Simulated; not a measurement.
## Nudged elastic band run: BH$_{4}$N

Input file:

```yaml
crystal:
  periodic: [false, false, false]
  atoms:
    - { symbol: B, position_ang: [0.433329, 0.015845, 0.107169] }
    - { symbol: "N", position_ang: [0.723963, -0.016067, 1.46897] }
    - { symbol: H, position_ang: [0.018773, -0.137915, 2.188886] }
    - { symbol: H, position_ang: [1.662667, 0.079734, 1.843224] }
    - { symbol: H, position_ang: [1.334255, 0.163603, -0.675244] }
    - { symbol: H, position_ang: [-0.709787, -0.105199, -0.245405] }
basis:
  gaussian: { orbitals: def2-TZVP }
hamiltonian:
  xc: pbe
  dispersion: d4
neb:
  order_check: false
  images: 7
  f_tol: 0.05
  max_iterations: 60
  final_atoms:
    - { symbol: B, position_ang: [-0.15806962, -0.26788655, -0.22050006] }
    - { symbol: "N", position_ang: [0.97203975, -0.04360018, 0.97517856] }
    - { symbol: H, position_ang: [0.67074079, -0.75124346, 1.667254] }
    - { symbol: H, position_ang: [1.09369085, 0.86300267, 1.47843262] }
    - { symbol: H, position_ang: [1.8862363, -0.36244333, 0.64872543] }
    - { symbol: H, position_ang: [-1.00143806, 0.56217184, 0.13850944] }
  initial_path:
    images:
      - { positions_ang: [[0.433329, 0.015845, 0.107169], [0.723963, -0.016067, 1.46897], [0.018773, -0.137915, 2.188886], [1.662667, 0.079734, 1.843224], [1.334255, 0.163603, -0.675244], [-0.709787, -0.105199, -0.245405]] }
      - { positions_ang: [[0.32519383, 0.01134182, 0.08023206], [0.8014633, -0.01161205, 1.45469215], [0.05315294, -0.17029533, 2.12712036], [1.7246419, 0.12836991, 1.86788999], [1.34836603, 0.12197621, -0.50912669], [-0.78961799, -0.07977955, -0.33320787]] }
      - { positions_ang: [[0.21705865, 0.00683863, 0.05329511], [0.8789636, -0.0071571, 1.4404143], [0.08753287, -0.20267566, 2.06535472], [1.7866168, 0.17700581, 1.89255598], [1.36247706, 0.08034942, -0.34300937], [-0.86944898, -0.05436009, -0.42101073]] }
      - { positions_ang: [[0.10892348, 0.00233545, 0.02635817], [0.9564639, -0.00270216, 1.42613644], [0.12191281, -0.235056, 2.00358907], [1.8485917, 0.22564172, 1.91722197], [1.37658809, 0.03872262, -0.17689206], [-0.94927997, -0.02894064, -0.5088136]] }
      - { positions_ang: [[0.0007883, -0.00216773, -0.00057878], [1.0339642, 0.00175279, 1.41185859], [0.15629275, -0.26743633, 1.94182343], [1.9105666, 0.27427763, 1.94188796], [1.39069912, -0.00290417, -0.01077474], [-1.02911096, -0.00352119, -0.59661646]] }
      - { positions_ang: [[-0.03892618, -0.06859743, -0.0555591], [1.01848308, -0.00958545, 1.30268858], [0.28490476, -0.38838811, 1.87318108], [1.70634766, 0.42145889, 1.82602413], [1.51458341, -0.09278896, 0.1541003], [-1.02219274, 0.13790207, -0.41283499]] }
      - { positions_ang: [[-0.07864066, -0.13502714, -0.11053942], [1.00300197, -0.02092369, 1.19351857], [0.41351677, -0.50933989, 1.80453872], [1.50212872, 0.56864015, 1.71016029], [1.63846771, -0.18267375, 0.31897535], [-1.01527451, 0.27932533, -0.22905351]] }
      - { positions_ang: [[-0.11835514, -0.20145684, -0.16551974], [0.98752086, -0.03226194, 1.08434857], [0.54212878, -0.63029167, 1.73589636], [1.29790979, 0.71582141, 1.59429646], [1.762352, -0.27255854, 0.48385039], [-1.00835629, 0.42074858, -0.04527204]] }
      - { positions_ang: [[-0.15806962, -0.26788655, -0.22050006], [0.97203975, -0.04360018, 0.97517856], [0.67074079, -0.75124346, 1.667254], [1.09369085, 0.86300267, 1.47843262], [1.8862363, -0.36244333, 0.64872543], [-1.00143806, 0.56217184, 0.13850944]] }
```

Launched with:

```bash
$ dft run input.yaml --threads 2 --pin off --max-ram 3072MiB --backend cpu --events-out ev --progress --plain --runs-dir out
```

Output, in part (warnings, iteration lines, the closing report on the highest movable image, with atoms numbered from 0):

```
NEB end point (image 0): max|allowed force component| = 2.550e-2 eV/Å (the criterion of neb.relax_end_points is 1.000e-2)
NEB end point (image 8): max|allowed force component| = 1.376e-2 eV/Å (the criterion of neb.relax_end_points is 1.000e-2)
NEB iter   1: max|band force component| = 1.006e1 eV/Å  barrier→ = 7.4104 eV  barrier← = 3.0163 eV  Δτ_max = 0.1954 Å  (272 SCF iters)
NEB iter   2: max|band force component| = 5.474e0 eV/Å  barrier→ = 5.5807 eV  barrier← = 1.1866 eV  Δτ_max = 0.2000 Å  (237 SCF iters)
NEB iter   3: max|band force component| = 5.663e0 eV/Å  barrier→ = 5.0347 eV  barrier← = 0.6406 eV  Δτ_max = 0.0994 Å  (234 SCF iters)
NEB iter   4: max|band force component| = 1.180e0 eV/Å  barrier→ = 4.8377 eV  barrier← = 0.4435 eV  Δτ_max = 0.2000 Å  (195 SCF iters)
NEB iter   5: max|band force component| = 1.825e0 eV/Å  barrier→ = 5.1311 eV  barrier← = 0.7369 eV  Δτ_max = 0.1015 Å  (214 SCF iters)
NEB iter   6: max|band force component| = 1.922e0 eV/Å  barrier→ = 4.8925 eV  barrier← = 0.4983 eV  Δτ_max = 0.0999 Å  (206 SCF iters)
NEB iter   7: max|band force component| = 1.146e0 eV/Å  barrier→ = 4.7827 eV  barrier← = 0.3886 eV  Δτ_max = 0.0998 Å  (212 SCF iters)
NEB iter   8: max|band force component| = 1.207e0 eV/Å  barrier→ = 4.6435 eV  barrier← = 0.2494 eV  Δτ_max = 0.0489 Å  (200 SCF iters)
NEB iter   9: max|band force component| = 8.112e-1 eV/Å  barrier→ = 4.5597 eV  barrier← = 0.1655 eV  Δτ_max = 0.0499 Å  (203 SCF iters)
NEB iter  10: max|band force component| = 1.043e0 eV/Å  barrier→ = 4.5895 eV  barrier← = 0.1954 eV  CI = image 4  Δτ_max = 0.1011 Å  (204 SCF iters)
NEB iter  11: max|band force component| = 7.342e-1 eV/Å  barrier→ = 4.6779 eV  barrier← = 0.2838 eV  CI = image 4  Δτ_max = 0.0721 Å  (211 SCF iters)
NEB iter  12: max|band force component| = 4.863e-1 eV/Å  barrier→ = 4.6632 eV  barrier← = 0.2691 eV  CI = image 4  Δτ_max = 0.0289 Å  (206 SCF iters)
NEB iter  13: max|band force component| = 1.758e-1 eV/Å  barrier→ = 4.6490 eV  barrier← = 0.2549 eV  CI = image 4  Δτ_max = 0.0358 Å  (207 SCF iters)
NEB iter  14: max|band force component| = 1.037e-1 eV/Å  barrier→ = 4.6488 eV  barrier← = 0.2547 eV  CI = image 4  Δτ_max = 0.0409 Å  (208 SCF iters)
NEB iter  15: max|band force component| = 1.638e-1 eV/Å  barrier→ = 4.6476 eV  barrier← = 0.2535 eV  CI = image 4  Δτ_max = 0.0204 Å  (212 SCF iters)
NEB iter  16: max|band force component| = 3.528e-2 eV/Å  barrier→ = 4.6476 eV  barrier← = 0.2535 eV  CI = image 4  Δτ_max = 0.0000 Å  (520 SCF iters)
Total energy: -2225.36183401 eV, -81.7805389953 hartree
Atom 0 at     0.228370     0.523907    -0.121938 Å, force    -0.002524    -0.002734    -0.003622 eV/Å
Atom 1 at     0.811394    -0.020325     1.192846 Å, force     0.006403     0.002296     0.015477 eV/Å
Atom 2 at     0.330291    -0.593417     1.932608 Å, force    -0.002136     0.000581    -0.009117 eV/Å
Atom 3 at     1.590826     0.500147     1.599722 Å, force     0.000402     0.000147    -0.000381 eV/Å
Atom 4 at     1.385866    -0.447403     0.295843 Å, force    -0.002967    -0.000241    -0.002990 eV/Å
Atom 5 at    -0.883547     0.037092    -0.211481 Å, force     0.000821    -0.000050     0.000633 eV/Å
Dipole moment:     0.159610    -0.412047     0.867596 e Å
```

It converged. Beside the main top the profile has a ripple of under 15 meV (maxima at images 4, 6), which may be a very shallow well or noise. Neighbouring images differ by up to 2.1 eV, so the band resolves the path poorly. A vibrational analysis at the climbing image gives one clearly imaginary mode, 1201i cm⁻¹: a first-order saddle point. The orbitals stay closed-shell, which can raise the energy where a bond breaks towards radicals; this wasn't checked here.

Final band (atoms are numbered from 1 in the order of the input):

```json
{"image": "0", "path coordinate (Å)": "0.00", "energy (kJ/mol)": "0.0", "B1–H5 (Å)": "1.20", "N2–H5 (Å)": "2.24"}
{"image": "1", "path coordinate (Å)": "0.43", "energy (kJ/mol)": "26.6", "B1–H5 (Å)": "1.19", "N2–H5 (Å)": "2.11"}
{"image": "2", "path coordinate (Å)": "0.85", "energy (kJ/mol)": "126.2", "B1–H5 (Å)": "1.20", "N2–H5 (Å)": "1.87"}
{"image": "3", "path coordinate (Å)": "1.28", "energy (kJ/mol)": "324.5", "B1–H5 (Å)": "1.30", "N2–H5 (Å)": "1.52"}
{"image": "4", "path coordinate (Å)": "1.71", "energy (kJ/mol)": "448.4", "B1–H5 (Å)": "1.57", "N2–H5 (Å)": "1.15"}
{"image": "5", "path coordinate (Å)": "2.23", "energy (kJ/mol)": "424.1", "B1–H5 (Å)": "2.14", "N2–H5 (Å)": "1.03"}
{"image": "6", "path coordinate (Å)": "2.76", "energy (kJ/mol)": "424.7", "B1–H5 (Å)": "2.18", "N2–H5 (Å)": "1.02"}
{"image": "7", "path coordinate (Å)": "3.29", "energy (kJ/mol)": "424.6", "B1–H5 (Å)": "2.25", "N2–H5 (Å)": "1.02"}
{"image": "8", "path coordinate (Å)": "3.82", "energy (kJ/mol)": "424.0", "B1–H5 (Å)": "2.22", "N2–H5 (Å)": "1.02"}
```

The run took 77 s on 2 threads of Arm Neoverse V1, with other jobs on the host, peak memory 0.11 GiB.
